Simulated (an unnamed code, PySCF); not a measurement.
Species: CH$_{2}$Cl, charge 0, multiplicity 2. SMILES: Cl[CH2]
Geometry from a B3LYP-D3(BJ)/def2-TZVP (unnamed code) optimisation:
```
C
H 1 1.0768
H 1 1.0768 2 124.26
Cl 1 1.6978 2 117.87 3 180.00
```
Charge 0, spin multiplicity 2.

Wanted: atomisation energy, in kcal/mol. Set-up: no dispersion term unless named; UHF or UKS for open shells; spin-orbit terms left out; frozen cores in correlated levels; atomisation electronic, to ground-state atoms; non-relativistic. CBS(X,Y): correlation extrapolated as X^-3; Hartree-Fock from the larger set. Ab initio and DFT rows: single points at B3LYP-D3(BJ) geometries (unnamed code).

| species | coefficient | E at BP86/def2-SVP (PySCF), Eh | E at B3LYP/def2-TZVPD (unnamed code), Eh |
|---|---|---|---|
| [CH2]Cl (CH2Cl) | -1 | -499.30697 | -499.49042 |
| C atom | +1 | -37.80175 | -37.85953 |
| Cl atom | +1 | -460.03080 | -460.16775 |
| H atom | +2 | -0.49913 | -0.50215 |

Coupled cluster (unnamed code) is a level with limits of its own, used here on species with T1 under 0.025 (0.045 for open shells) and stable references: CCSD(T)/CBS(def2-TZVPPD,def2-QZVPPD). Value to compare with, CCSD(T)/CBS(def2-TZVPPD,def2-QZVPPD) (unnamed code): 287.8 kcal/mol. 1 Eh = 627.5095 kcal/mol.

Compute it at each level from the table, and compare with CCSD(T)/CBS(def2-TZVPPD,def2-QZVPPD) (unnamed code).


- BP86/def2-SVP: the sum of coefficient times E is 0.47616 Eh, or 298.79 kcal/mol. Result: 298.8 kcal/mol. Its difference against CCSD(T)/CBS(def2-TZVPPD,def2-QZVPPD) (unnamed code) is 11.0 kcal/mol.
- B3LYP/def2-TZVPD: the sum of coefficient times E is 0.45884 Eh, or 287.93 kcal/mol. Result: 287.9 kcal/mol. Its difference against CCSD(T)/CBS(def2-TZVPPD,def2-QZVPPD) (unnamed code) is 0.1 kcal/mol.
